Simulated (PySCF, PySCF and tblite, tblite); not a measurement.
# Methoxyacetonitrile (C₃H₅NO): conformers and averaged spectra

Which conformers does Methoxyacetonitrile (C₃H₅NO) (`COCC#N`) populate, and what do their averaged NMR parameters look like?

Computed with tblite 0.8.0 (tight binding) and PySCF 2.14.0 (DFT, with response routines of our own); each step states its level. Atoms count from 0 throughout.

### 1 The molecule as given

10 atoms, charge 0, multiplicity 1; geometry from: MMFF94s geometry.

Bonds of the start (Å): C0–H5 1.11, C0–H6 1.09, C0–H7 1.09, C0–O1 1.41, C2–C3 1.47, C2–H8 1.09, C2–H9 1.10, C3–N4 1.15, O1–C2 1.45.

### 2 GFN2-xTB relaxation, conformer 1

The job: settings as JSON, then the geometry in Å.

```
{"job": {"xc": "GFN2-xTB", "basis": "xTB", "kind": "relax"}, "charge": 0, "multiplicity": 1}
C     -1.221600     0.494100    -0.371700
O     -0.538300     0.342800     0.849900
C      0.574600    -0.582600     0.762800
C      1.731200     0.008200     0.063800
N      2.650900     0.436100    -0.478600
H     -2.071300     1.180900    -0.206200
H     -0.578600     0.931500    -1.140500
H     -1.624300    -0.458100    -0.707200
H      0.854800    -0.843200     1.785400
H      0.231500    -1.505000     0.277200
```

Run with:

```console
$ OMP_NUM_THREADS=1 python ens_run.py task.json out
```

One launch serves the whole session.

The log of the run:

```text
step      E/eV     max force
  0    -432.56987    1.123
  1    -432.59484    2.141
  2    -432.59592    1.469
  3    -432.62043    0.372
  4    -432.62660    0.242
  5    -432.63381    0.219
  6    -432.63535    0.131
  7    -432.63650    0.100
  8    -432.63712    0.103
  9    -432.63755    0.063
 10    -432.63782    0.063
 11    -432.63810    0.057
 12    -432.63840    0.069
 13    -432.63872    0.055
 14    -432.63906    0.073
 15    -432.63942    0.073
 16    -432.63982    0.068
 17    -432.64024    0.069
 18    -432.64063    0.055
 19    -432.64095    0.050
 20    -432.64121    0.047
 21    -432.64148    0.052
 22    -432.64181    0.056
 23    -432.64216    0.051
 24    -432.64250    0.061
 25    -432.64284    0.060
 26    -432.64318    0.052
 27    -432.64345    0.043
 28    -432.64360    0.025
 29    -432.64360    0.025
 30    -432.64364    0.028
 31    -432.64370    0.122
 32    -432.64375    0.097
 33    -432.64381    0.034
 34    -432.64388    0.020
 35    -432.64396    0.053
 36    -432.64402    0.046
 37    -432.64407    0.023
 38    -432.64412    0.024
 39    -432.64417    0.030
 40    -432.64421    0.019
 41    -432.64423    0.012
 42    -432.64425    0.017
 43    -432.64428    0.029
 44    -432.64431    0.026
 45    -432.64434    0.020
 46    -432.64437    0.020
 47    -432.64440    0.030
 48    -432.64444    0.032
 49    -432.64447    0.018
 50    -432.64449    0.012
 51    -432.64451    0.021
 52    -432.64454    0.027
 53    -432.64457    0.025
 54    -432.64461    0.017
 55    -432.64466    0.028
 56    -432.64474    0.049
 57    -432.64482    0.052
 58    -432.64489    0.032
 59    -432.64493    0.017
 60    -432.64496    0.024
 61    -432.64498    0.018
 62    -432.64499    0.009
 63    -432.64499    0.005
 64    -432.64499    0.008
 65    -432.64499    0.008
 66    -432.64500    0.005
 67    -432.64500    0.002
```

Gain 0.075 eV; displacement 0.10 Å root mean square.

GFN2-xTB relaxation, conformer 2:

The job: settings as JSON, then the geometry in Å.

```
{"job": {"xc": "GFN2-xTB", "basis": "xTB", "kind": "relax"}, "charge": 0, "multiplicity": 1}
C     -1.513200     0.239200    -0.077100
O     -0.258300    -0.002900    -0.675700
C      0.787000    -0.114600     0.324900
C      2.081400    -0.361700    -0.318500
N      3.126000    -0.575100    -0.767600
H     -2.270500     0.310200    -0.877300
H     -1.801000    -0.574800     0.588400
H     -1.503700     1.193300     0.476900
H      0.829900     0.820300     0.893100
H      0.531300    -0.929200     1.014900
```

The log of the run:

```text
step      E/eV     max force
  0    -432.50835    2.000
  1    -432.47636    5.309
  2    -432.55531    0.489
  3    -432.56264    0.384
  4    -432.57299    0.187
  5    -432.57558    0.111
  6    -432.57653    0.096
  7    -432.57728    0.076
  8    -432.57772    0.045
  9    -432.57793    0.041
 10    -432.57809    0.043
 11    -432.57833    0.045
 12    -432.57869    0.057
 13    -432.57916    0.071
 14    -432.57956    0.062
 15    -432.57981    0.048
 16    -432.58001    0.048
 17    -432.58022    0.048
 18    -432.58040    0.039
 19    -432.58040    0.039
 20    -432.58046    0.031
 21    -432.58045    0.112
 22    -432.58050    0.019
 23    -432.58051    0.009
 24    -432.58051    0.007
 25    -432.58052    0.010
 26    -432.58052    0.007
 27    -432.58053    0.006
 28    -432.58053    0.007
 29    -432.58053    0.006
 30    -432.58053    0.004
```

Gain 0.072 eV; displacement 0.04 Å root mean square.

### 3 Shieldings, conformer 1: KT2/pcSseg-1 in water

The job: settings as JSON, then the geometry in Å.

```
{"job": {"xc": "KT2", "basis": "pcSseg-1", "solvent": "water", "kind": "nmr", "pop": true}, "charge": 0, "multiplicity": 1}
C     -1.186012     0.506672    -0.377518
O     -0.567890     0.269942     0.866092
C      0.544303    -0.588848     0.793666
C      1.654157    -0.027953     0.040440
N      2.504754     0.429853    -0.569779
H     -2.033859     1.156693    -0.173654
H     -0.505981     1.002377    -1.078827
H     -1.541824    -0.429066    -0.826426
H      0.868189    -0.758786     1.826177
H      0.273046    -1.556229     0.334752
```

The log of the run:

```text
coarse grid: 8512 points
cycle   1  E = -251.1367710589  dE =  5.507e-01  |g| = 6.881e-01  |ddm| = 2.768e+00
cycle   2  E = -250.8197893616  dE =  3.170e-01  |g| = 1.406e+00  |ddm| = 1.857e+00
cycle   3  E = -251.2163295593  dE = -3.965e-01  |g| = 2.340e-01  |ddm| = 1.369e+00
cycle   4  E = -251.2266601206  dE = -1.033e-02  |g| = 1.134e-01  |ddm| = 2.111e-01
cycle   5  E = -251.2292935368  dE = -2.633e-03  |g| = 2.385e-02  |ddm| = 9.319e-02
cycle   6  E = -251.2294154049  dE = -1.219e-04  |g| = 5.370e-03  |ddm| = 2.204e-02
cycle   7  E = -251.2294216874  dE = -6.282e-06  |g| = 1.362e-03  |ddm| = 4.651e-03
final grid: 82688 points
cycle   8  E = -251.2595742748  dE = -1.890e-04  |g| = 1.295e-02  |ddm| = 4.247e-02
cycle   9  E = -251.2595474706  dE =  2.680e-05  |g| = 1.745e-02  |ddm| = 2.661e-02
cycle  10  E = -251.2596064796  dE = -5.901e-05  |g| = 4.244e-03  |ddm| = 1.657e-02
cycle  11  E = -251.2596100307  dE = -3.551e-06  |g| = 9.747e-04  |ddm| = 3.042e-03
cycle  12  E = -251.2596102053  dE = -1.747e-07  |g| = 4.321e-04  |ddm| = 9.487e-04
cycle  13  E = -251.2596102455  dE = -4.012e-08  |g| = 7.455e-05  |ddm| = 3.038e-04
cycle  14  E = -251.2596102467  dE = -1.223e-09  |g| = 1.510e-05  |ddm| = 6.092e-05
cycle  15  E = -251.2596102467  dE = -5.576e-11  |g| = 2.031e-06  |ddm| = 1.267e-05
converged SCF energy = -251.2596102467

GIAO shielding tensors (ppm)
atom      isotropic    diamagn.    paramagn.     s11        s22        s33       span
  0 C      124.604     248.212    -123.608     90.453    100.415    182.944     92.491
  1 O      314.288     395.277     -80.989    289.903    302.132    350.828     60.926
  2 C      125.163     246.881    -121.718     98.341    102.988    174.160     75.819
  3 C       72.476     262.062    -189.586    -38.351    -32.763    288.542    326.893
  4 N       -5.903     343.065    -348.967   -166.560   -134.537    283.389    449.950
  5 H       27.561      29.007      -1.446     23.894     25.346     33.443      9.549
  6 H       27.722      31.315      -3.593     24.389     26.329     32.448      8.060
  7 H       28.168      29.971      -1.803     24.774     25.897     33.834      9.060
  8 H       26.556      26.058       0.499     21.913     26.029     31.728      9.815
  9 H       27.098      28.176      -1.078     22.486     27.033     31.775      9.289
```

It took 6.9 s on 1 thread of Arm Neoverse V1, shared host; peak memory 0.48 GiB.

In short: HOMO -6.66 eV, LUMO -1.01 eV; dipole 3.92 D.

### 4 Single-point energy, conformer 1: PBE0/def2-SVP in water

Changed since step 3:

```diff
@@ -1,2 +1,2 @@
-{"job": {"xc": "KT2", "basis": "pcSseg-1", "solvent": "water", "kind": "nmr", "pop": true}, "charge": 0, "multiplicity": 1}
+{"job": {"xc": "PBE0", "basis": "def2-SVP", "solvent": "water", "kind": "sp"}, "charge": 0, "multiplicity": 1}
 C     -1.186012     0.506672    -0.377518
```

The log of the run:

```text
coarse grid: 8512 points
cycle   1  E = -246.6911739553  dE =  5.650e-01  |g| = 5.756e-01  |ddm| = 3.352e+00
cycle   2  E = -246.5624999239  dE =  1.287e-01  |g| = 9.774e-01  |ddm| = 1.382e+00
cycle   3  E = -246.7545376785  dE = -1.920e-01  |g| = 1.262e-01  |ddm| = 8.610e-01
cycle   4  E = -246.7573562575  dE = -2.819e-03  |g| = 5.887e-02  |ddm| = 1.382e-01
cycle   5  E = -246.7580406969  dE = -6.844e-04  |g| = 7.158e-03  |ddm| = 5.386e-02
cycle   6  E = -246.7580521498  dE = -1.145e-05  |g| = 2.058e-03  |ddm| = 9.082e-03
cycle   7  E = -246.7580530935  dE = -9.437e-07  |g| = 4.186e-04  |ddm| = 2.402e-03
final grid: 82688 points
cycle   8  E = -246.7967324005  dE = -1.524e-05  |g| = 9.121e-03  |ddm| = 2.537e-02
cycle   9  E = -246.7967198383  dE =  1.256e-05  |g| = 1.247e-02  |ddm| = 1.676e-02
cycle  10  E = -246.7967491371  dE = -2.930e-05  |g| = 9.891e-04  |ddm| = 1.038e-02
cycle  11  E = -246.7967493608  dE = -2.236e-07  |g| = 9.338e-05  |ddm| = 1.264e-03
cycle  12  E = -246.7967493623  dE = -1.544e-09  |g| = 4.937e-05  |ddm| = 1.547e-04
cycle  13  E = -246.7967493627  dE = -3.754e-10  |g| = 2.933e-05  |ddm| = 5.480e-05
converged SCF energy = -246.7967493627
```

It took 2.3 s on 1 thread of Arm Neoverse V1, shared host; peak memory 0.49 GiB.

This run: HOMO -8.03 eV, LUMO 0.33 eV; dipole 3.78 D.

### 5 Shieldings, conformer 2: KT2/pcSseg-1 in water

The job: settings as JSON, then the geometry in Å.

```
{"job": {"xc": "KT2", "basis": "pcSseg-1", "solvent": "water", "kind": "nmr", "pop": false}, "charge": 0, "multiplicity": 1}
C     -1.507573     0.241286    -0.082486
O     -0.243912    -0.005385    -0.642194
C      0.770662    -0.109110     0.328391
C      2.044572    -0.363424    -0.313318
N      3.058329    -0.563813    -0.798172
H     -2.202918     0.300994    -0.916544
H     -1.812521    -0.569895     0.590542
H     -1.521266     1.187198     0.473392
H      0.857909     0.824545     0.912607
H      0.565602    -0.937740     1.029716
```

The log of the run:

```text
coarse grid: 8512 points
cycle   1  E = -251.1337995705  dE =  5.583e-01  |g| = 6.912e-01  |ddm| = 2.787e+00
cycle   2  E = -250.8246336210  dE =  3.092e-01  |g| = 1.392e+00  |ddm| = 1.755e+00
cycle   3  E = -251.2130809804  dE = -3.884e-01  |g| = 2.420e-01  |ddm| = 1.279e+00
cycle   4  E = -251.2243774304  dE = -1.130e-02  |g| = 1.092e-01  |ddm| = 2.204e-01
cycle   5  E = -251.2268051434  dE = -2.428e-03  |g| = 2.176e-02  |ddm| = 8.587e-02
cycle   6  E = -251.2269080613  dE = -1.029e-04  |g| = 4.664e-03  |ddm| = 1.991e-02
cycle   7  E = -251.2269128247  dE = -4.763e-06  |g| = 1.343e-03  |ddm| = 3.977e-03
final grid: 82688 points
cycle   8  E = -251.2567170177  dE = -1.882e-04  |g| = 1.289e-02  |ddm| = 4.328e-02
cycle   9  E = -251.2566883389  dE =  2.868e-05  |g| = 1.767e-02  |ddm| = 2.661e-02
cycle  10  E = -251.2567486374  dE = -6.030e-05  |g| = 4.377e-03  |ddm| = 1.625e-02
cycle  11  E = -251.2567524041  dE = -3.767e-06  |g| = 1.179e-03  |ddm| = 2.939e-03
cycle  12  E = -251.2567526877  dE = -2.837e-07  |g| = 3.431e-04  |ddm| = 1.044e-03
cycle  13  E = -251.2567527126  dE = -2.486e-08  |g| = 7.288e-05  |ddm| = 2.465e-04
cycle  14  E = -251.2567527138  dE = -1.207e-09  |g| = 1.275e-05  |ddm| = 6.037e-05
cycle  15  E = -251.2567527138  dE = -4.104e-11  |g| = 1.349e-06  |ddm| = 1.115e-05
converged SCF energy = -251.2567527138

GIAO shielding tensors (ppm)
atom      isotropic    diamagn.    paramagn.     s11        s22        s33       span
  0 C      123.285     245.414    -122.130     90.549     95.124    184.181     93.632
  1 O      315.228     396.582     -81.354    277.796    313.847    354.040     76.244
  2 C      125.377     246.634    -121.256     99.633    100.609    175.890     76.257
  3 C       71.396     259.589    -188.193    -38.204    -37.281    289.674    327.878
  4 N       -1.498     342.848    -344.345   -156.044   -134.607    286.159    442.203
  5 H       27.535      28.404      -0.868     23.963     25.014     33.629      9.666
  6 H       28.004      28.855      -0.851     24.341     25.752     33.920      9.579
  7 H       28.004      28.863      -0.859     24.340     25.752     33.920      9.580
  8 H       27.048      27.811      -0.763     23.528     26.319     31.297      7.769
  9 H       27.051      27.804      -0.753     23.530     26.323     31.299      7.768
```

Wall time 4.9 s (1 thread of Arm Neoverse V1, shared host); peak memory 0.52 GiB.

This run: HOMO -6.42 eV, LUMO -1.04 eV; dipole 5.80 D.

### 6 Single-point energy, conformer 2: PBE0/def2-SVP in water

Changed since step 5:

```diff
@@ -1,2 +1,2 @@
-{"job": {"xc": "KT2", "basis": "pcSseg-1", "solvent": "water", "kind": "nmr", "pop": false}, "charge": 0, "multiplicity": 1}
+{"job": {"xc": "PBE0", "basis": "def2-SVP", "solvent": "water", "kind": "sp"}, "charge": 0, "multiplicity": 1}
 C     -1.507573     0.241286    -0.082486
```

The log of the run:

```text
coarse grid: 8512 points
cycle   1  E = -246.6900562966  dE =  5.718e-01  |g| = 5.760e-01  |ddm| = 3.332e+00
cycle   2  E = -246.5671941837  dE =  1.229e-01  |g| = 9.627e-01  |ddm| = 1.391e+00
cycle   3  E = -246.7535000592  dE = -1.863e-01  |g| = 1.290e-01  |ddm| = 8.137e-01
cycle   4  E = -246.7564754203  dE = -2.975e-03  |g| = 5.745e-02  |ddm| = 1.438e-01
cycle   5  E = -246.7571282014  dE = -6.528e-04  |g| = 6.673e-03  |ddm| = 4.524e-02
cycle   6  E = -246.7571382873  dE = -1.009e-05  |g| = 1.750e-03  |ddm| = 8.088e-03
cycle   7  E = -246.7571389760  dE = -6.888e-07  |g| = 4.036e-04  |ddm| = 1.821e-03
final grid: 82688 points
cycle   8  E = -246.7956791164  dE = -1.650e-05  |g| = 8.928e-03  |ddm| = 2.551e-02
cycle   9  E = -246.7956682882  dE =  1.083e-05  |g| = 1.195e-02  |ddm| = 1.699e-02
cycle  10  E = -246.7956951579  dE = -2.687e-05  |g| = 9.485e-04  |ddm| = 1.023e-02
cycle  11  E = -246.7956953648  dE = -2.069e-07  |g| = 1.179e-04  |ddm| = 1.088e-03
cycle  12  E = -246.7956953664  dE = -1.598e-09  |g| = 8.931e-05  |ddm| = 1.638e-04
cycle  13  E = -246.7956953679  dE = -1.511e-09  |g| = 3.156e-05  |ddm| = 7.507e-05
cycle  14  E = -246.7956953681  dE = -2.319e-10  |g| = 3.149e-06  |ddm| = 2.740e-05
converged SCF energy = -246.7956953681
```

Run time: 2.4 s. Hardware: 1 thread of Arm Neoverse V1, shared host; peak memory 0.52 GiB.

This run: HOMO -7.79 eV, LUMO 0.32 eV; dipole 5.71 D.

### 7 Couplings, conformer 1: B3LYP/pcJ-1

The job: settings as JSON, then the geometry in Å.

```
{"job": {"xc": "B3LYP", "basis": "pcJ-1", "kind": "j"}, "charge": 0, "multiplicity": 1}
C     -1.186012     0.506672    -0.377518
O     -0.567890     0.269942     0.866092
C      0.544303    -0.588848     0.793666
C      1.654157    -0.027953     0.040440
N      2.504754     0.429853    -0.569779
H     -2.033859     1.156693    -0.173654
H     -0.505981     1.002377    -1.078827
H     -1.541824    -0.429066    -0.826426
H      0.868189    -0.758786     1.826177
H      0.273046    -1.556229     0.334752
```

The log of the run:

```text
coarse grid: 8512 points
cycle   1  E = -247.1340909695  dE =  5.702e-01  |g| = 6.776e-01  |ddm| = 2.569e+00
cycle   2  E = -246.8801350754  dE =  2.540e-01  |g| = 1.318e+00  |ddm| = 1.482e+00
cycle   3  E = -247.2148023080  dE = -3.347e-01  |g| = 1.969e-01  |ddm| = 1.022e+00
cycle   4  E = -247.2207393581  dE = -5.937e-03  |g| = 1.035e-01  |ddm| = 1.746e-01
cycle   5  E = -247.2227860359  dE = -2.047e-03  |g| = 1.669e-02  |ddm| = 7.404e-02
cycle   6  E = -247.2228430396  dE = -5.700e-05  |g| = 3.446e-03  |ddm| = 1.372e-02
cycle   7  E = -247.2228453588  dE = -2.319e-06  |g| = 8.697e-04  |ddm| = 2.760e-03
final grid: 82688 points
cycle   8  E = -247.2731475349  dE = -9.901e-05  |g| = 6.604e-03  |ddm| = 1.409e-02
cycle   9  E = -247.2731422106  dE =  5.324e-06  |g| = 8.435e-03  |ddm| = 7.689e-03
cycle  10  E = -247.2731553142  dE = -1.310e-05  |g| = 1.209e-03  |ddm| = 4.625e-03
cycle  11  E = -247.2731555230  dE = -2.088e-07  |g| = 5.388e-04  |ddm| = 1.289e-03
cycle  12  E = -247.2731555763  dE = -5.325e-08  |g| = 1.358e-04  |ddm| = 4.122e-04
cycle  13  E = -247.2731555798  dE = -3.542e-09  |g| = 4.797e-05  |ddm| = 1.007e-04
cycle  14  E = -247.2731555803  dE = -4.620e-10  |g| = 7.622e-06  |ddm| = 3.471e-05
converged SCF energy = -247.2731555803

Indirect spin-spin couplings (Hz)
  i      j    bonds     total        FC       PSO       DSO        SD
  0 C    1 O    1     23.666    24.278    -0.510    -0.102         -
  0 C    2 C    2     -2.655    -2.317    -0.294    -0.045         -
  0 C    3 C    3      0.948     0.943    -0.018     0.022         -
  0 C    5 H    1    151.349   150.447     0.193     0.710         -
  0 C    6 H    1    147.053   146.094     0.185     0.774         -
  0 C    7 H    1    142.363   141.332     0.272     0.759         -
  0 C    8 H    3     10.770    10.829     0.596    -0.655         -
  0 C    9 H    3      2.923     2.911     0.059    -0.046         -
  1 O    2 C    1     27.082    27.327    -0.122    -0.123         -
  1 O    3 C    2     -0.889    -1.402     0.523    -0.011         -
  1 O    4 N    3     -0.057     0.234    -0.217    -0.020    -0.053
  1 O    5 H    2    -15.116   -14.441    -0.761     0.086         -
  1 O    6 H    2     -2.781    -2.222    -0.719     0.160         -
  1 O    7 H    2     -2.702    -2.180    -0.689     0.168         -
  1 O    8 H    2    -12.640   -11.958    -0.748     0.066         -
  1 O    9 H    2     -3.865    -3.245    -0.769     0.149         -
  2 C    3 C    1     70.482    71.806    -1.593     0.269         -
  2 C    4 N    2      3.089     2.914     0.221     0.066    -0.112
  2 C    5 H    3     14.979    15.034     0.572    -0.626         -
  2 C    6 H    3      2.733     2.782     0.024    -0.074         -
  2 C    7 H    3      2.641     2.676    -0.003    -0.032         -
  2 C    8 H    1    157.833   156.903    -0.017     0.947         -
  2 C    9 H    1    151.752   150.747     0.021     0.984         -
  3 C    4 N    1    -20.733   -14.441     0.167    -0.002    -6.456
  3 C    5 H    4     -0.412    -0.412     0.301    -0.301         -
  3 C    6 H    4      0.453     0.368    -0.310     0.395         -
  3 C    7 H    4      0.777     0.755     0.079    -0.057         -
  3 C    8 H    2     -7.758    -7.763     0.030    -0.025         -
  3 C    9 H    2     -4.260    -4.256    -0.010     0.006         -
  4 N    6 H    5     -0.198    -0.289     0.190    -0.038    -0.060
  4 N    8 H    3     -1.679    -1.374    -0.519     0.214    -0.001
  4 N    9 H    3     -1.664    -1.374    -0.496     0.206     0.000
  5 H    6 H    2    -12.476   -12.455     2.592    -2.613         -
  5 H    7 H    2    -12.316   -12.281     2.633    -2.667         -
  5 H    8 H    4      0.668     0.771     2.007    -2.110         -
  5 H    9 H    4     -0.579    -0.427     1.761    -1.913         -
  6 H    7 H    2     -8.653    -8.672     2.443    -2.424         -
  6 H    8 H    4     -0.871    -0.717     1.943    -2.097         -
  6 H    9 H    4      0.955     1.077     0.638    -0.759         -
  7 H    8 H    4     -0.488    -0.350     1.732    -1.870         -
  7 H    9 H    4      0.526     0.476    -1.409     1.458         -
  8 H    9 H    2    -17.515   -17.554     2.277    -2.238         -
```

Run time: 13 s. Hardware: 1 thread of Arm Neoverse V1, shared host; peak memory 0.77 GiB.

Key values: HOMO -8.12 eV, LUMO -0.11 eV; dipole 3.10 D.

(Continued in part 2 of 2.)
